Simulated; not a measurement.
Reaction: C2H6O (SMILES OCC) → CH3 (SMILES [CH3], doublet) + CH3O (SMILES [CH2]O, doublet) (the C-C bond breaks)
Each species at its own B3LYP-D3(BJ)/def2-TZVP minimum, one conformer.

Total energies in hartree. Open shells are spin-unrestricted; no spin-orbit coupling. Cores are frozen in correlated methods. No relativity.

```tsv
species	HF/cc-pVTZ	CCSD(T)/cc-pVTZ	HF/cc-pVQZ	CCSD(T)/cc-pVQZ	CCSD(T)/cc-pVDZ	CCSDT(Q)/cc-pVDZ
1: C2H6O (SMILES CCO)	-154.14243	-154.79527	-154.15422	-154.84492	-154.62297	-154.62460
2: CH3 (SMILES [CH3], doublet)	-39.57748	-39.76098	-39.58026	-39.77245	-39.71583	-39.71634
3: CH3O (SMILES O[CH2], doublet)	-114.46247	-114.88799	-114.47189	-114.92463	-114.76395	-114.76519
```

Problem. Work out the bond dissociation energy (enthalpy at 298 K, B3LYP-D3(BJ) rigid-rotor harmonic-oscillator terms) in kcal/mol: take Hartree-Fock from cc-pVQZ, extrapolate the CCSD(T) correlation energy as X^-3 (X = 3, 4), and add CCSDT(Q) - CCSD(T) in cc-pVDZ. The further terms named in the bracket sum to -0.00979 hartree. 1 hartree = 627.51 kcal/mol.

Solution. 
Species 1: correlation (64·(-0.69070) - 27·(-0.65284))/37 = -0.71833; step -0.00163; E1 = -154.15422 + (-0.71833) + (-0.00163) = -154.87418
Species 2: correlation (64·(-0.19219) - 27·(-0.18350))/37 = -0.19853; step -0.00051; E2 = -39.58026 + (-0.19853) + (-0.00051) = -39.77930
Species 3: correlation (64·(-0.45274) - 27·(-0.42552))/37 = -0.47260; step -0.00124; E3 = -114.47189 + (-0.47260) + (-0.00124) = -114.94573
-1·E1 +1·E2 +1·E3 -0.00979 = 0.13936 hartree = 87.5 kcal/mol. From measured enthalpies of formation at 298 K: 87.2 kcal/mol (Active Thermochemical Tables 1.112 (ions: stationary electron), as tabulated in the package chemicals). The calculations leave out spin-orbit terms. The composite differs from it by +0.2 kcal/mol; core, relativistic and spin-orbit terms are not in it.
